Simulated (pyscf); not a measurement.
Thermochemistry of product channels of `[F][CH]([F])[O][Si]([F])([F])[F]` + `[F]` [doublet] on the doublet surface, in eV, from ωB97M-D3(BJ)/def2-TZVP energies (ideal gas, 1 atm, RRHO with modes under 100 cm⁻¹ raised to 100, one conformer, R ln 2 for chiral ones without a mode under 150 cm⁻¹). PySCF, gas phase, ωB97X-D3(BJ)/def2-SVP geometries.

| products | ΔE | ΔH(298 K) | ΔG(298 K) | ΔG(600 K) |
|---|---|---|---|---|
| `[F][C]([F])[O][Si]([F])([F])[F]` [doublet] + `[FH]` | -1.15 | -1.23 | -1.32 | -1.42 |
| `[O][CH]([F])[F]` [doublet] + `[F][Si]([F])([F])[F]` | -1.36 | -1.44 | -1.54 | -1.63 |

These are energies of the channels, which say nothing of barriers. Left out: orbital degeneracy and the spin-orbit lowering of F.
